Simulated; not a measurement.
# AlSiH₃ (triplet): inputs that go wrong at a displaced geometry (v2)

1 input is run for AlSiH₃ (triplet) as typed; the log has to tell whether the result can be used and what must change.

Method: the settings change from run to run; program: unnamed code, Gaussian basis.

32 further runs of the same task are left out: 6 for a known fault of the program, 11 that didn't finish, 15 set aside as unsound or not needed.

### Step 1. What is computed

The geometry is a PBE0/def2-TZVP stationary point (not a proven minimum) with its atoms shifted at random (size 0.100 Å).

5 atoms, charge 0, spin multiplicity 3.

Atoms are counted from 1 here; the program's logs count them from 0.

Bond lengths: Si1–Al2 2.383 Å, Si1–H3 1.484 Å, Al2–H4 1.512 Å, Al2–H5 1.723 Å. Angles: Al2–Si1–H3 124.9°, Si1–Al2–H4 120.0°, Si1–Al2–H5 117.9°, H4–Al2–H5 120.6°.

### Step 2. Input 1

Input file in.yaml:

```yaml
crystal:
  periodic: [false, false, false]
  atoms:
    - {symbol: Si, position_ang: [0.080077, -0.088457, 1.196306]}
    - {symbol: Al, position_ang: [-0.084797, 0.053200, -1.177187]}
    - {symbol: H, position_ang: [-0.008176, 1.066001, 2.124650]}
    - {symbol: H, position_ang: [0.074932, 1.388931, -1.868386]}
    - {symbol: H, position_ang: [-0.028126, -1.414270, -2.078335]}
basis:
  gaussian: {orbitals: cc-pVDZ}
magnetization: {spin_polarized: false, initial_magnetization: 2}
correlation: {method: sc_nevpt2, electrons: outside_noble_gas, active_space: {window: {electrons: 4, orbitals: 4}, states: [{multiplicity: 3, weights: [1, 1]}], root: 5}}
```

Launch:

```sh
$ dft run in.yaml --threads 1 --pin off --events-out ev --progress --plain --max-ram 2393MiB
```

The program printed:

```text
Error: the active space averages no state 5, counted from zero
```

Wall time 0.03 s (1 thread of Arm Neoverse N1, shared host).

**Diagnosis.** The run was refused. The root asked for lies beyond the states averaged. Cure: average more states or name a lower root.

### Step 3. How the runs ended

```csv
input,level,ended,cause,time
1,"NEVPT2(4,4)/cc-pVDZ",refused,the root asked for lies beyond the states averaged,0.03 s
```

1 refused.
